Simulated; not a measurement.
Reactions of C3H4FN, SMILES `NC=C=CF`.

Program: an electronic-structure code. Geometries: PBE0-D4/def2-TZVP. ΔE: electronic, gas phase. CCSD(T)/CBS adds triple-zeta CCSD(T) − MP2 to the extrapolated MP2 energy (def2 sets, frozen cores). This one scheme is used for every species, atoms too. DFT in def2-TZVPP. Open shells (•) are unrestricted, without spin–orbit coupling. Spin–orbit coupling would lower the free atoms: a little for C, F. Each species was taken in one conformer, which may not be the lowest.

| reaction | B97M-V (kJ/mol) | CCSD(T)/CBS(def2) (kJ/mol) |
| --- | --- | --- |
| `NC=C=CF` → `NC1=C(F)C1` | 92 | 93 |
| `NC=C=CF` → 3 C• + F• + 4 H• + N• | 3696 | 3669 |
| `NC=C=CF` → `N=C1CC1F` | 25 | 28 |
| `NC=C=CF` → `C=C=C(N)F` | -4 | -4 |
| `NC=C=CF` → `CC1(F)C=N1` | -5 | -10 |
| `NC=C=CF` → `FC1=CCN1` | -5 | -10 |
| `NC=C=CF` → `NC1(F)C=C1` | 43 | 36 |
| `NC=C=CF` + H₂ → `C=C=CF` + NH₃ | -63 | -68 |
| `NC=C=CF` + H₂ → `C=C=CN` + H–F | -88 | -106 |
| `NC=C=CF` → `C=CC(=N)F` | -122 | -125 |

Largest T1 diagnostic: 0.013, for `NC=C=CF`.

Wall times of runs on species here: PBE0-D4/def2-TZVP vibrational analysis (13 runs), 0.15 s to 2.5 min each. They ran on 2 threads of various AMD EPYC, Arm Neoverse and Intel Xeon processors (where recorded). Some shared hosts; development build.
